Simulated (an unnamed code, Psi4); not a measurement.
System: C₂HBCl₂ (charge 0, singlet). SMILES: ClB(C#C)Cl
Geometry from a B3LYP-D3(BJ)/def2-TZVP (unnamed code) optimisation:
```xyz
6

C      2.6767    -0.4806    -0.2009
C      1.4936    -0.2681    -0.1121
B      0.0176    -0.0032    -0.0013
Cl    -0.6291     1.5711    -0.4144
Cl    -1.0668    -1.2666     0.5418
H      3.7210    -0.6680    -0.2793
```
Charge 0, spin multiplicity 1.

Wanted: enthalpy of formation at 298 K, in kcal/mol. Set-up: frozen cores in correlated levels; dispersion terms only where a functional's name holds one; six Cartesian d functions in 6-31G* and its kin unless marked 5d; UHF or UKS for open shells; no spin-orbit coupling; non-relativistic. CBS marks a two-point X^-3 extrapolation of the correlation energy; Hartree-Fock from the larger set (for Q and 5 zeta extrapolated as (X+1)exp(-9√X)). First-principles rows: single points at B3LYP-D3(BJ) geometries (unnamed code), with unscaled harmonic terms from B3LYP/6-31G* (unnamed code) at its own minima, enthalpies of formation by atomisation with measured atoms.

```tsv
species	coefficient	E at wB97X-D/6-31G* (Psi4), Eh	E at B3LYP/def2-TZVPD (unnamed code), Eh	H(298 K) - E, kcal/mol
C#CB(Cl)Cl	+1	-1022.00615	-1022.18614	20.06
B atom	-1	-24.64204	-24.66397	-
C atom	-2	-37.83024	-37.85953	-
Cl atom	-2	-460.11663	-460.16775	-
H atom	-1	-0.50061	-0.50215	-
```

The atoms take no thermal term, since their enthalpies of formation at 0 K are used: the result is the sum of coefficient times E, plus the molecule's thermal term, plus number times (enthalpy of formation minus H(298) - H(0)) over the atoms. Measured values of the atoms (G2/97 table in ASE), kcal/mol:

```
atom  number  enthalpy of formation of the gas at 0 K  H(298) - H(0) of the element's standard state
----  ------  ---------------------------------------  ---------------------------------------------
B          1                                   136.20                                           0.29
C          2                                   169.98                                           0.25
Cl         2                                    28.59                                           1.10
H          1                                    51.63                                           1.01
```

Coupled cluster (unnamed code) is a level with limits of its own, used here on species with T1 under 0.025 (0.045 for open shells) and stable references: CCSD(T)/CBS(cc-pV(Q+d)Z,cc-pV(5+d)Z). Value to compare with, CCSD(T)/CBS(cc-pV(Q+d)Z,cc-pV(5+d)Z) (unnamed code): -10.9 kcal/mol. 1 Eh = 627.5095 kcal/mol.

Problem. Work the quantity out at each level, and compare with CCSD(T)/CBS(cc-pV(Q+d)Z,cc-pV(5+d)Z) (unnamed code).

Solution. 
- wB97X-D/6-31G*: the sum of coefficient times E is -0.96976 Eh, or -608.53 kcal/mol; the thermal terms add 20.06; the atoms' measured terms add 580.97. Result: -7.5 kcal/mol. Its difference against CCSD(T)/CBS(cc-pV(Q+d)Z,cc-pV(5+d)Z) (unnamed code) is 3.4 kcal/mol.
- B3LYP/def2-TZVPD: the sum of coefficient times E is -0.96546 Eh, or -605.84 kcal/mol; the thermal terms add 20.06; the atoms' measured terms add 580.97. Result: -4.8 kcal/mol. Its difference against CCSD(T)/CBS(cc-pV(Q+d)Z,cc-pV(5+d)Z) (unnamed code) is 6.1 kcal/mol.
